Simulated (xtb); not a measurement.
# GFN2-xTB run of C2H7NOS (SMILES NCSCO)

Wanted: a geometry optimisation of C2H7NOS. 

The calculation is run with xtb 6.7.1 later snapshot.

**1. The structure to begin with**

C2H7NOS has 12 atoms, charge 0, and is taken as a singlet. SMILES: `NCSCO`. Geometry: a rough force-field guess. This is one conformer, not always the lowest. The run starts from this shape.

Bond lengths: N1–C2 1.477 Å, C2–S3 1.786 Å, S3–C4 1.830 Å, C4–O5 1.376 Å, N1–H6 1.009 Å, N1–H7 0.977 Å, C2–H8 1.078 Å, C2–H9 1.141 Å, C4–H10 1.021 Å, C4–H11 1.150 Å, O5–H12 0.991 Å. Some angles: N1–C2–S3 106.0°, C2–S3–C4 100.9°, S3–C4–O5 110.7°, N1–C2–H8 114.1°, N1–C2–H9 109.1°, S3–C2–H8 107.7°, S3–C2–H9 111.2°, C2–N1–H6 104.8°, C2–N1–H7 108.2°, S3–C4–H10 111.2°.

**2. A geometry optimisation at GFN2-xTB**

Input file .CHRG:

```
0
```

Input file .UHF:

```
0
```

Input file struc.xyz:

```xyz
12

N     -1.310000    -1.826500     0.704800
C     -0.891800    -0.446100     0.388700
S      0.592000    -0.592700    -0.595000
C      0.997500     1.169700    -0.873700
O      1.287500     1.796800     0.316600
H     -1.461600    -2.261200    -0.193200
H     -0.577000    -2.266100     1.179100
H     -1.613000     0.111000    -0.187100
H     -0.688300     0.115300     1.361400
H      1.747700     1.272600    -1.559300
H      0.028300     1.644300    -1.270200
H      1.965600     1.227700     0.761700
```

Run with:

```bash
$ xtb struc.xyz --opt tight --gfn2 > xtb.out 2> xtb.err
```

Log:

```text
* xtb version 6.7.1
[...]
          :  # basis functions                  33          :
[...]
          :  # electrons                        32          :
[...]
          :  Hamiltonian                  GFN2-xTB          :
[...]
          :  net charge                          0          :
          :  unpaired electrons                  0          :
[...]
   *** convergence criteria satisfied after 11 iterations ***
[...]
   *** GEOMETRY OPTIMIZATION CONVERGED AFTER 24 ITERATIONS ***
[...]
   *** convergence criteria satisfied after 3 iterations ***
[...]
         ::                     SUMMARY                     ::
         :::::::::::::::::::::::::::::::::::::::::::::::::::::
         :: total energy             -18.058015202626 Eh    ::
         :: gradient norm              0.000203502725 Eh/a0 ::
         :: HOMO-LUMO gap              4.189097367404 eV    ::
         ::.................................................::
         :: SCC energy               -18.212689945044 Eh    ::
         :: -> isotropic ES            0.035361167779 Eh    ::
         :: -> anisotropic ES          0.000783947240 Eh    ::
         :: -> anisotropic XC          0.009470464255 Eh    ::
         :: -> dispersion             -0.006469882216 Eh    ::
         :: repulsion energy           0.154674742418 Eh    ::
         :: add. restraining           0.000000000000 Eh    ::
         :: total charge              -0.000000000000 e     ::
         :::::::::::::::::::::::::::::::::::::::::::::::::::::
[...]
        16        2.0000           -0.3648080              -9.9269 (HOMO)
        17                         -0.2108615              -5.7378 (LUMO)
[...]
     #   Z          covCN         q      C6AA      α(0)
     1   7          2.641    -0.306    27.875     7.841
     2   6          3.718     0.066    19.587     6.322
     3  16          1.948    -0.297   153.913    20.881
     4   6          3.668     0.135    18.627     6.188
     5   8          1.664    -0.420    21.231     6.220
     6   1          0.860     0.159     1.342     1.815
     7   1          0.860     0.160     1.335     1.810
     8   1          0.925     0.046     2.367     2.406
     9   1          0.925     0.060     2.194     2.316
    10   1          0.924     0.037     2.489     2.467
    11   1          0.925     0.054     2.268     2.355
    12   1          0.805     0.305     0.707     1.321
[...]
     #   Z sym  total        # sym  WBO       # sym  WBO       # sym  WBO
 ---------------------------------------------------------------------------
     1   7      3.119 --     2      1.109     6      0.960     7      0.959
     2   6      3.970 --     1      1.109     8      0.975     9      0.970
                             3      0.904
     3  16      2.051 --     4      0.963     2      0.904
     4   6      3.950 --     5      1.039    11      0.970    10      0.966
                             3      0.963
     5   8      2.020 --     4      1.039    12      0.891
     6   1      0.975 --     1      0.960
     7   1      0.974 --     1      0.959
     8   1      0.998 --     2      0.975
     9   1      0.996 --     2      0.970
    10   1      0.999 --     4      0.966
    11   1      0.997 --     4      0.970
[...]
molecular dipole:
                 x           y           z       tot (Debye)
 q only:       -0.004      -0.133       0.215
   full:        0.224      -0.004       0.104       0.628
molecular quadrupole (traceless):
[...]
          | TOTAL ENERGY              -18.058015202626 Eh   |
          | GRADIENT NORM               0.000203502725 Eh/α |
          | HOMO-LUMO GAP               4.189097367404 eV   |
           -------------------------------------------------
[...]
```

Standard error:

```text
normal termination of xtb
```

Wall time 0.098 s (1 thread of Arm Neoverse V2, shared host).

Step by step:

```
step  energy from the first frame kept (eV)
   0                                 0.0000
   1                                -0.3211
   2                                -0.4134
   3                                -0.4345
   4                                -0.4457
   5                                -0.4497
   6                                -0.4516
   7                                -0.4524
   8                                -0.4529
   9                                -0.4534
  10                                -0.4538
  11                                -0.4541
  12                                -0.4544
  13                                -0.4546
  14                                -0.4548
  15                                -0.4551
  16                                -0.4554
  17                                -0.4560
  18                                -0.4563
  19                                -0.4565
  20                                -0.4567
  21                                -0.4568
  22                                -0.4568
  23                                -0.4568
```

After the run. Bond lengths: N1–C2 1.409 Å, C2–S3 1.885 Å, S3–C4 1.830 Å, C4–O5 1.384 Å, N1–H6 1.013 Å, N1–H7 1.013 Å, C2–H8 1.091 Å, C2–H9 1.090 Å, C4–H10 1.095 Å, C4–H11 1.091 Å, O5–H12 0.965 Å. Some angles: N1–C2–S3 115.2°, C2–S3–C4 97.6°, S3–C4–O5 113.0°, N1–C2–H8 110.3°, N1–C2–H9 110.5°, S3–C2–H8 105.6°, S3–C2–H9 104.4°, C2–N1–H6 112.3°, C2–N1–H7 112.2°, S3–C4–H10 105.2°.

**3. What came out**

At GFN2-xTB:

```
                      quantity          value
       total energy at the end   -18.05802 Eh
                 dipole moment         0.63 D
                   HOMO energy       -9.93 eV
                   LUMO energy       -5.74 eV
                 HOMO–LUMO gap        4.19 eV
             dispersion energy  -16.99 kJ/mol
mean polarisability (D4 model)     61.9 bohr³
```

At the final geometry: Bond lengths: N1–C2 1.409 Å, C2–S3 1.885 Å, S3–C4 1.830 Å, C4–O5 1.384 Å, N1–H6 1.013 Å, N1–H7 1.013 Å, C2–H8 1.091 Å, C2–H9 1.090 Å, C4–H10 1.095 Å, C4–H11 1.091 Å, O5–H12 0.965 Å. Some angles: N1–C2–S3 115.2°, C2–S3–C4 97.6°, S3–C4–O5 113.0°, N1–C2–H8 110.3°, N1–C2–H9 110.5°, S3–C2–H8 105.6°, S3–C2–H9 104.4°, C2–N1–H6 112.3°, C2–N1–H7 112.2°, S3–C4–H10 105.2°. The optimisation took 24 steps and changed the energy by -0.457 eV. Mulliken charges run from -0.42 on O5 to +0.30 on H12.
